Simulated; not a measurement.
Born–Oppenheimer molecular dynamics of C$_{3}$H$_{7}$FN$_{2}$ (13 atoms, charge 0, multiplicity 1). It goes on from the last frame of an earlier run, with new velocities.

Computed with RKS PBE0/STO-3G.

| Property | Result |
| --- | --- |
| ensemble | NVE (velocity Verlet) |
| time step | 0.5 fs |
| steps asked | 306 |
| starting velocities drawn for | 1000 K |
| seed | 814743 |

First frame:

```xyz
13
Properties=species:S:1:pos:R:3
C -0.098 -1.431 -1.438
N 0.256 -0.246 -1.176
C -0.206 0.217 0.239
C 1.059 0.302 1.198
N -0.793 1.594 0.285
F -1.155 -0.659 0.689
H -0.594 -2.137 -0.716
H 0.129 -1.822 -2.476
H 0.713 0.404 2.224
H 1.653 1.160 0.916
H 1.757 -0.516 1.107
H 0.041 2.245 0.099
H -1.414 1.756 -0.565
```

(1) What does the run give?

(2) What happens to the structure?

(3) How do temperature and energy run in time?

Answers

(1) The run went to its last step.

| Item | Value |
| --- | --- |
| steps done | 306 |
| time covered | 153 fs |
| mean temperature over the second half | 609 K |
| spread of the potential energy over the second half | 16.0 meV per atom |
| mean potential energy of the second half above the start | 43.2 meV per atom |

The conserved energy stayed within 0.77 meV per atom of its start (net change 0.72 meV per atom), so the integration is sound. A run of 0.15 ps of so small a system gives no equilibrium averages. Limits of this set-up: minimal basis.

(2) The same pairs are bonded in the first frame and the last. Pairs count as bonded within 1.25 times the sum of covalent radii (0.12 Å more for H–H). This is one draw of velocities; another would differ in detail.

(3) 
| time (fs) | T (K) | potential energy less start (eV) | conserved less start (meV/atom) |
| --- | --- | --- | --- |
| 0.0 | 1000 | 0.000 | 0.00 |
| 7.5 | 288 | 1.022 | 0.77 |
| 15.0 | 769 | 0.332 | 0.27 |
| 22.5 | 532 | 0.669 | 0.31 |
| 30.0 | 608 | 0.564 | 0.49 |
| 37.5 | 655 | 0.495 | 0.34 |
| 45.0 | 473 | 0.756 | 0.55 |
| 52.5 | 713 | 0.412 | 0.27 |
| 60.0 | 478 | 0.749 | 0.47 |
| 67.5 | 795 | 0.296 | 0.31 |
| 75.0 | 621 | 0.543 | 0.36 |
| 82.5 | 608 | 0.565 | 0.61 |
| 90.0 | 633 | 0.524 | 0.21 |
| 97.5 | 546 | 0.651 | 0.47 |
| 105.0 | 517 | 0.693 | 0.48 |
| 112.5 | 618 | 0.546 | 0.24 |
| 120.0 | 671 | 0.475 | 0.53 |
| 127.5 | 631 | 0.528 | 0.24 |
| 135.0 | 662 | 0.487 | 0.55 |
| 142.5 | 523 | 0.683 | 0.36 |
| 150.0 | 615 | 0.551 | 0.27 |

The run took 14 min on 1 CPU thread of a shared host.
